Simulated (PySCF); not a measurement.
F2, triplet, at the geometry of the source list (a higher spin typed on purpose: for a closed-shell molecule this is an excited state); PBE0/6-31+G*, IEF-PCM(toluene) run with PySCF.

The PySCF input:
```python
from pyscf import gto, scf, dft, solvent

mol = gto.M(
    atom='''
F     0.70040000   -0.01650000    0.00860000
F    -0.70040000    0.01650000   -0.00860000
''',
    basis='6-31+g*',
    spin=2,
    verbose=3,
)

mf = dft.UKS(mol)
mf.xc = 'pbe0'
mf = mf.PCM()
mf.with_solvent.method = 'IEF-PCM'
mf.with_solvent.eps = 2.3741
mf.kernel()
mf.analyze()
```

It wrote (shortened):

```
WARN: PCM is an experimental feature. It is still in testing.
Features and APIs may be changed in the future.

converged SCF energy = -199.213398085741  <S^2> = 2.0090924  2S+1 = 3.0060555
**** MO energy ****
                             alpha | beta                alpha | beta
MO #1   energy= -24.8937516179853  | -24.853681359147   occ= 1 | 1
MO #2   energy= -24.8936573961304  | -24.8536345045438  occ= 1 | 1
MO #3   energy= -1.42336744584028  | -1.32566920490817  occ= 1 | 1
MO #4   energy= -1.19114726076285  | -1.08789698866274  occ= 1 | 1
MO #5   energy= -0.685960123485409 | -0.560115961070612 occ= 1 | 1
MO #6   energy= -0.621425927926372 | -0.537682578129631 occ= 1 | 1
MO #7   energy= -0.572619669079049 | -0.479826819066385 occ= 1 | 1
MO #8   energy= -0.496531790819994 | -0.403211461227248 occ= 1 | 1
MO #9   energy= -0.443291874288699 | -0.252409924968744 occ= 1 | 0
MO #10  energy= -0.317141737885196 | -0.0567888317952647 occ= 1 | 0
MO #11  energy= 0.126759155560861  | 0.136975046175921  occ= 0 | 0
MO #12  energy= 0.166605132689567  | 0.194316781429223  occ= 0 | 0
MO #13  energy= 0.19365644146411   | 0.204698787441836  occ= 0 | 0
MO #14  energy= 0.201538076809322  | 0.208624097325991  occ= 0 | 0
MO #15  energy= 0.272805611833885  | 0.283315013986492  occ= 0 | 0
MO #16  energy= 0.27321473683085   | 0.284036089445174  occ= 0 | 0
MO #17  energy= 0.278231572018041  | 0.288978411282142  occ= 0 | 0
MO #18  energy= 0.438101765968907  | 0.447116232524631  occ= 0 | 0

To work with the spin densities directly, `use mulliken_meta_spin()` only printing them here.

 ** Mulliken spin pop alpha/beta on meta-lowdin orthogonal AOs **
 ** Mulliken Spin Density (per atom)  **
spin density of  0 F =      1.00000
spin density of  1 F =      1.00000
 ** Mulliken pop alpha/beta on meta-lowdin orthogonal AOs **
 ** Mulliken atomic charges   ( Nelec_alpha | Nelec_beta ) **
charge of  0F =     -0.00000  (     5.00000      4.00000 )
charge of  1F =      0.00000  (     5.00000      4.00000 )
Dipole moment(X, Y, Z, Debye): -0.00000,  0.00000, -0.00000
```
